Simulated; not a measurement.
The input, for the program:

```yaml
crystal:
  periodic: [false, false, false]
  atoms:
    - {symbol: N, position_ang: [0.000346, -0.000071, -0.066679]}
    - {symbol: H, position_ang: [0.938533, 0.012953, 0.313733]}
    - {symbol: H, position_ang: [-0.482601, 0.808210, 0.305505]}
    - {symbol: H, position_ang: [-0.460745, -0.820176, 0.307354]}
basis:
  gaussian: {orbitals: cc-pVDZ}
magnetization: {spin_polarized: true, initial_magnetization: 2}
hamiltonian: {xc: hf}
output: {orbitals: {seedname: orbitals}}
```

```sh
$ dft run in.yaml --threads 1 --pin off --events-out ev --progress --plain --max-ram 2393MiB
```

The program prints:

```
265 factors; integrals over basis functions are off by at most 1.3e-3 eV
mean field evaluation 1: about -1522.1547 eV, gradient 9.8e0 eV
mean field evaluation 2: about -1522.1551 eV, gradient 9.8e0 eV
mean field evaluation 4: about -1522.7906 eV, gradient 6.4e-1 eV
mean field evaluation 8: about -1522.7943 eV, gradient 5.6e-3 eV
mean field evaluation 16: about -1522.7530 eV, gradient 7.3e-1 eV
mean field evaluation 32: about -1522.7602 eV, gradient 7.3e-1 eV
mean field -1522.79426079 eV, -55.9616568969 hartree, gradient 1.4e-5 eV, S^2 2.005121; 1 other end points of the search recorded, 0 dependent functions left out
reference -1522.79426079 eV, -55.9616568969 hartree; 6, 4 occupied and 23, 25 virtual orbitals, 265 factors
Total energy: -1522.79426079 eV, -55.9616568969 hartree
```

Ran on 1 thread of Arm Neoverse N1, shared host: 0.18 s wall, 0.06 GiB peak host memory.
